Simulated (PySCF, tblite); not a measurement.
# CH₅P: dynamics, then NMR shifts and electronic excitations on frames, part 2 of 2

tblite 0.8.0 and PySCF 2.14.0. Atoms count from 0. Earlier steps stand in the parts before.

### Step 9. Shielding tensors: 800 fs, PBE0/pcSseg-1

The job: settings as JSON, then the geometry in Å.

```
{"job": {"kind": "nmr", "xc": "PBE0", "basis": "pcSseg-1", "pop": false}, "charge": 0, "multiplicity": 1}
C     -0.592000    -0.768600     0.664700
P     -1.696900     0.540800     0.535700
H     -0.394000    -1.303000    -0.260200
H     -0.831200    -1.511700     1.423800
H     -0.985600     1.586700    -0.078600
H     -1.804100     1.158600     1.738600
H     -3.020300     0.912500    -0.001900
```

Method: GIAO PBE0/pcSseg-1 NMR shielding, non-relativistic, gas phase.

Log:

```text
coarse grid: 5816 points
cycle   1  E = -382.0840149095  dE =  1.079e-01  |g| = 4.576e-01  |ddm| = 2.217e+00
cycle   2  E = -381.9300707816  dE =  1.539e-01  |g| = 8.003e-01  |ddm| = 2.093e+00
cycle   3  E = -382.1459943198  dE = -2.159e-01  |g| = 4.134e-02  |ddm| = 1.618e+00
cycle   4  E = -382.1466257796  dE = -6.315e-04  |g| = 1.607e-02  |ddm| = 1.014e-01
cycle   5  E = -382.1467141722  dE = -8.839e-05  |g| = 4.106e-03  |ddm| = 2.561e-02
cycle   6  E = -382.1467183036  dE = -4.131e-06  |g| = 2.179e-04  |ddm| = 5.771e-03
final grid: 50000 points
cycle   7  E = -382.1595326552  dE = -7.742e-06  |g| = 4.824e-03  |ddm| = 1.337e-02
cycle   8  E = -382.1595218117  dE =  1.084e-05  |g| = 7.719e-03  |ddm| = 1.464e-02
cycle   9  E = -382.1595388915  dE = -1.708e-05  |g| = 3.671e-04  |ddm| = 1.034e-02
cycle  10  E = -382.1595389448  dE = -5.332e-08  |g| = 6.218e-05  |ddm| = 8.985e-04
cycle  11  E = -382.1595389457  dE = -9.339e-10  |g| = 2.029e-05  |ddm| = 6.530e-05
converged SCF energy = -382.1595389457

GIAO shielding tensors (ppm)
atom      isotropic    diamagn.    paramagn.     s11        s22        s33       span
  0 C      198.764     254.706     -55.942    169.452    197.510    229.331     59.879
  1 P      462.619     964.804    -502.184    351.608    443.407    592.843    241.235
  2 H       32.080      32.065       0.015     26.463     30.101     39.677     13.215
  3 H       31.903      30.300       1.603     26.733     29.602     39.374     12.642
  4 H       25.446      29.328      -3.882     19.740     24.278     32.321     12.581
  5 H       26.433      28.813      -2.380     22.182     24.592     32.526     10.344
  6 H       24.256      25.165      -0.909     18.638     19.948     34.182     15.544
```

It took 7 s on 1 thread of Intel Xeon at 2.50GHz, shared host; peak memory 0.37 GiB.

In short: δ C0 -11.8, P1 -144.2, H6 7.46, H4 6.27 ppm.

### Step 10. Ultraviolet spectrum: 800 fs, PBE0/def2-SVPD

Settings changed since step 9:

```diff
@@ -1,2 +1,2 @@
-{"job": {"kind": "nmr", "xc": "PBE0", "basis": "pcSseg-1", "pop": false}, "charge": 0, "multiplicity": 1}
+{"job": {"kind": "uv", "xc": "PBE0", "basis": "def2-SVPD", "nstates": 5, "ntriplets": 0}, "charge": 0, "multiplicity": 1}
 C     -0.592000    -0.768600     0.664700
```

Method: TDDFT PBE0/def2-SVPD, vertical, gas phase, core orbitals frozen in the response.

Log:

```text
coarse grid: 5816 points
cycle   1  E = -381.9486614421  dE =  9.292e-02  |g| = 4.355e-01  |ddm| = 2.689e+00
cycle   2  E = -381.8037670536  dE =  1.449e-01  |g| = 7.710e-01  |ddm| = 1.378e+00
cycle   3  E = -382.0075320093  dE = -2.038e-01  |g| = 3.325e-02  |ddm| = 9.232e-01
cycle   4  E = -382.0079430322  dE = -4.110e-04  |g| = 1.492e-02  |ddm| = 9.622e-02
cycle   5  E = -382.0080253712  dE = -8.234e-05  |g| = 2.936e-03  |ddm| = 3.100e-02
cycle   6  E = -382.0080281842  dE = -2.813e-06  |g| = 2.709e-04  |ddm| = 5.569e-03
final grid: 50000 points
cycle   7  E = -382.0510109424  dE = -6.369e-06  |g| = 4.927e-03  |ddm| = 4.361e-02
cycle   8  E = -382.0509990041  dE =  1.194e-05  |g| = 7.932e-03  |ddm| = 1.333e-02
cycle   9  E = -382.0510177680  dE = -1.876e-05  |g| = 3.683e-04  |ddm| = 8.787e-03
cycle  10  E = -382.0510178246  dE = -5.663e-08  |g| = 5.214e-05  |ddm| = 7.685e-04
cycle  11  E = -382.0510178254  dE = -7.458e-10  |g| = 2.481e-05  |ddm| = 1.044e-04
converged SCF energy = -382.0510178254

Static polarisability (au): isotropic 45.707, principal 35.927 38.340 62.853

Singlet excitations
state   eV       nm        f      main configurations
  1   4.4416    279.1   0.12544   H->L 0.91
  2   4.8023    258.2   0.00059   H->L+2 0.54, H->L+1 0.45
  3   4.9579    250.1   0.01720   H->L+1 0.52, H->L+2 0.43
  4   6.4947    190.9   0.07607   H->L+3 0.91
  5   6.9448    178.5   0.02379   H->L+4 0.94
```

Run time: 7.1 s. Hardware: 1 thread of Intel Xeon at 2.50GHz, shared host; peak memory 0.37 GiB.

In short: HOMO -5.65 eV, LUMO -0.14 eV; lowest singlet 4.44 eV.

### Step 11. NMR shieldings: 1000 fs, PBE0/pcSseg-1

The job: settings as JSON, then the geometry in Å.

```
{"job": {"kind": "nmr", "xc": "PBE0", "basis": "pcSseg-1", "pop": false}, "charge": 0, "multiplicity": 1}
C     -0.567600    -0.783900     1.198100
P     -1.834000     0.191500     0.648600
H     -0.718700    -1.764800     0.761500
H     -0.451200    -0.949100     2.257700
H     -1.718200     0.551700    -0.646500
H     -1.737300     1.425900     1.368700
H     -3.299000     0.050300     0.614800
```

With the program's defaults for keys left out, this is: GIAO PBE0/pcSseg-1 NMR shielding, non-relativistic, gas phase.

Log:

```text
coarse grid: 5816 points
cycle   1  E = -382.0813828978  dE =  1.424e-01  |g| = 4.772e-01  |ddm| = 2.218e+00
cycle   2  E = -381.9363003871  dE =  1.451e-01  |g| = 8.017e-01  |ddm| = 2.059e+00
cycle   3  E = -382.1472064208  dE = -2.109e-01  |g| = 4.184e-02  |ddm| = 1.578e+00
cycle   4  E = -382.1478278853  dE = -6.215e-04  |g| = 1.539e-02  |ddm| = 9.883e-02
cycle   5  E = -382.1479062651  dE = -7.838e-05  |g| = 3.832e-03  |ddm| = 2.430e-02
cycle   6  E = -382.1479096270  dE = -3.362e-06  |g| = 2.280e-04  |ddm| = 5.148e-03
final grid: 50000 points
cycle   7  E = -382.1608158889  dE = -8.665e-06  |g| = 4.878e-03  |ddm| = 1.418e-02
cycle   8  E = -382.1608065738  dE =  9.315e-06  |g| = 7.468e-03  |ddm| = 1.389e-02
cycle   9  E = -382.1608221263  dE = -1.555e-05  |g| = 3.521e-04  |ddm| = 9.671e-03
cycle  10  E = -382.1608221728  dE = -4.656e-08  |g| = 6.514e-05  |ddm| = 8.378e-04
cycle  11  E = -382.1608221738  dE = -9.504e-10  |g| = 2.223e-05  |ddm| = 7.362e-05
converged SCF energy = -382.1608221738

GIAO shielding tensors (ppm)
atom      isotropic    diamagn.    paramagn.     s11        s22        s33       span
  0 C      211.473     252.142     -40.669    177.124    206.181    251.114     73.990
  1 P      444.572     964.361    -519.789    332.456    419.149    582.113    249.657
  2 H       33.111      31.619       1.492     26.415     31.177     41.740     15.324
  3 H       32.222      30.280       1.942     27.153     29.384     40.128     12.975
  4 H       26.496      30.236      -3.740     21.025     25.223     33.241     12.216
  5 H       24.950      27.258      -2.308     21.329     22.707     30.814      9.485
  6 H       24.229      24.883      -0.653     18.605     20.425     33.658     15.053
```

It took 6 s on 1 thread of Intel Xeon at 2.50GHz, shared host; peak memory 0.37 GiB.

In short: δ C0 -24.5, P1 -126.2, H6 7.49, H5 6.77 ppm.

### Step 12. Excited states and response: 1000 fs, PBE0/def2-SVPD

Settings changed since step 11:

```diff
@@ -1,2 +1,2 @@
-{"job": {"kind": "nmr", "xc": "PBE0", "basis": "pcSseg-1", "pop": false}, "charge": 0, "multiplicity": 1}
+{"job": {"kind": "uv", "xc": "PBE0", "basis": "def2-SVPD", "nstates": 5, "ntriplets": 0}, "charge": 0, "multiplicity": 1}
 C     -0.567600    -0.783900     1.198100
```

Method: TDDFT PBE0/def2-SVPD, vertical, gas phase, core orbitals frozen in the response.

Log:

```text
coarse grid: 5816 points
cycle   1  E = -381.9467480873  dE =  1.265e-01  |g| = 4.539e-01  |ddm| = 2.645e+00
cycle   2  E = -381.8114958016  dE =  1.353e-01  |g| = 7.698e-01  |ddm| = 1.386e+00
cycle   3  E = -382.0090700290  dE = -1.976e-01  |g| = 3.369e-02  |ddm| = 9.064e-01
cycle   4  E = -382.0094796180  dE = -4.096e-04  |g| = 1.419e-02  |ddm| = 9.495e-02
cycle   5  E = -382.0095521645  dE = -7.255e-05  |g| = 2.684e-03  |ddm| = 2.904e-02
cycle   6  E = -382.0095544399  dE = -2.275e-06  |g| = 2.968e-04  |ddm| = 5.348e-03
final grid: 50000 points
cycle   7  E = -382.0526265427  dE = -7.444e-06  |g| = 4.933e-03  |ddm| = 4.504e-02
cycle   8  E = -382.0526164594  dE =  1.008e-05  |g| = 7.594e-03  |ddm| = 1.301e-02
cycle   9  E = -382.0526332360  dE = -1.678e-05  |g| = 3.519e-04  |ddm| = 8.393e-03
cycle  10  E = -382.0526332860  dE = -5.003e-08  |g| = 5.380e-05  |ddm| = 7.568e-04
cycle  11  E = -382.0526332868  dE = -8.124e-10  |g| = 2.490e-05  |ddm| = 1.078e-04
converged SCF energy = -382.0526332868

Static polarisability (au): isotropic 44.508, principal 36.189 37.884 59.451

Singlet excitations
state   eV       nm        f      main configurations
  1   4.4092    281.2   0.03865   H->L 0.88, H->L+1 0.09
  2   4.9377    251.1   0.05105   H->L+1 0.89
  3   5.3417    232.1   0.04315   H->L+2 0.92
  4   6.2374    198.8   0.07739   H->L+3 0.88
  5   6.8649    180.6   0.01574   H->L+4 0.96
```

Wall time 6.9 s (1 thread of Intel Xeon at 2.50GHz, shared host); peak memory 0.37 GiB.

In short: HOMO -5.67 eV, LUMO 0.12 eV; lowest singlet 4.41 eV.

### Step 13. Side by side: NMR shifts

Shifts (ppm), with basis size and wall time:

| frame | C0 | H6 | H5 | H4 | H2 | H3 | P1 | functions | time |
| --- | --- | --- | --- | --- | --- | --- | --- | --- | --- |
| 250 fs | -29.4 | 7.34 | 5.93 | 5.27 | -0.47 | -1.72 | -129.7 | 66 | 11 s |
| 425 fs | -26.9 | 7.23 | 5.69 | 5.63 | -1.04 | -1.15 | -134.5 | 66 | 5.6 s |
| 625 fs | -27.5 | 6.79 | 4.96 | 6.03 | -1.90 | -0.51 | -136.8 | 66 | 6.2 s |
| 800 fs | -11.8 | 7.46 | 5.28 | 6.27 | -0.36 | -0.19 | -144.2 | 66 | 7 s |
| 1000 fs | -24.5 | 7.49 | 6.77 | 5.22 | -1.39 | -0.50 | -126.2 | 66 | 6 s |

### Step 14. Comparing the runs: electronic excitations

Excitations and ground-state properties, with basis size and wall time:

| frame | lowest singlet (eV) | brightest (eV) | f | gap (eV) | α (Å³) | μ (D) | functions | time |
| --- | --- | --- | --- | --- | --- | --- | --- | --- |
| 250 fs | 4.61 | 6.41 | 0.071 | 5.96 | 6.38 | 2.23 | 84 | 11 s |
| 425 fs | 4.56 | 5.04 | 0.062 | 5.92 | 6.51 | 2.44 | 84 | 7.6 s |
| 625 fs | 4.59 | 4.59 | 0.075 | 5.86 | 6.48 | 2.50 | 84 | 8.2 s |
| 800 fs | 4.44 | 4.44 | 0.125 | 5.52 | 6.77 | 2.18 | 84 | 7.1 s |
| 1000 fs | 4.41 | 6.24 | 0.077 | 5.79 | 6.60 | 2.47 | 84 | 6.9 s |

### Step 15. What came out

What follows sums up all 2 parts.

```
                                        quantity                               value
                                      thermostat                               200 K
                   mean temperature, second half                               191 K
         mean potential energy above the minimum                             0.13 eV
  13C shifts against TMS (PBE0/pcSseg-1, 250 fs)                           -29.4 ppm
   1H shifts against TMS (PBE0/pcSseg-1, 250 fs)  7.34, 5.93, 5.27, -0.47, -1.72 ppm
31P shifts against H3PO4 (PBE0/pcSseg-1, 250 fs)                          -129.7 ppm
           surface potential, least and greatest                  -1.93 V and 1.38 V
         lowest singlet (PBE0/def2-SVPD, 250 fs)         4.61 eV (269 nm), f = 0.052
        brightest single state of those computed         state 4, 6.41 eV, f = 0.071
                        range of the shift of P1                -144.2 to -126.2 ppm
                     range of the lowest singlet                     4.41 to 4.61 eV
```

In words: In the second half the potential energy averages 0.13 eV above the minimum; equipartition over 15 harmonic modes at 200 K would give 0.13 eV. With 7 atoms the temperature swings widely (105 to 337 K). Shifts at one fixed geometry are not the observed spectrum, which averages over the motion. In the first frame run (250 fs): The widest tensor belongs to P1: span 258 ppm, with a paramagnetic part of -518 ppm. The lowest singlet, at 4.61 eV, is HOMO→LUMO 0.86, HOMO→LUMO+1 0.10 and is bright; of the 5 states computed, the strongest absorption comes from state 4 at 6.41 eV. States above −ε(HOMO) lie where TDDFT describes them poorly and they hang on the basis; the brightest is among them. In ppm, P1 moves most: its shift spreads over 18.0 ppm, from -144.2 (800 fs) to -126.2 (1000 fs). The lowest singlet runs from 4.41 eV (1000 fs) to 4.61 eV (250 fs), while the orbital gap spans 5.52 to 5.96 eV. The lowest state need not be the same one in every run. The runs solved for a few states only, so the brightest column depends on that window.
